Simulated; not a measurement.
Breaking the O1–Cl2 bond in ClHO (SMILES OCl) (multiplicity 1 held, fragments rigid). Energies count from the point at 1.702 Å.
Geometry at that point (charge 0, multiplicity 1):
```xyz
3

O     -1.0173     0.4304     0.0000
Cl     0.5707    -0.1808     0.0000
H     -1.5635    -0.3694     0.0000
```

R- and RO- levels are restricted; in cc, def2 and unpolarised 6-31G sets they are followed outwards from rest. Unrestricted levels (U-) break spin symmetry where that is lower. Left out are points that failed, MP2 points that dive below the minimum, coupled-cluster points behind a jump of the amplitudes or a sharp parting from full CI or MRCI, small-basis points behind a change of solution, and semi-empirical points at long bonds. Curves can end on different states.

Frozen-core correlation.

Run with Gaussian orbitals. Values without a source in brackets are computed.

Energies in kJ/mol.

```tsv
R (Å)	R-HF/cc-pV(T+d)Z	U-PBE/cc-pV(T+d)Z	U-wB97X-V/cc-pV(T+d)Z	U-MP2/cc-pV(T+d)Z	R-SCS-MP2/cc-pV(T+d)Z	R-CCSD(T)/cc-pV(T+d)Z
1.361	218	261	244	251	256	258
1.531	23	48	37	41	43	45
1.702	0	0	0	0	0	0
1.872	50	23	37	91	28	25
2.042	126	72	102	182	82	72
2.297	250	149	182	226	166	140
2.552	360	203	213	239	232	183
2.978	502	252	232	247	282	197
3.403	598	265	236	248	263	176
3.914	672	272	240	250	177	149
4.594	729	276	243	252	9	129
5.445	766	277	244	253	left out	117
```

Doubts at one or more of the structures used: a restricted determinant that unrestricted orbitals would lower (R-HF/cc-pV(T+d)Z, R-SCS-MP2/cc-pV(T+d)Z, R-CCSD(T)/cc-pV(T+d)Z); a spin-contaminated determinant (U-PBE/cc-pV(T+d)Z, U-wB97X-V/cc-pV(T+d)Z, U-MP2/cc-pV(T+d)Z); other coupled-cluster roots lie near (R-CCSD(T)/cc-pV(T+d)Z); T1 above 0.05 (R-CCSD(T)/cc-pV(T+d)Z).
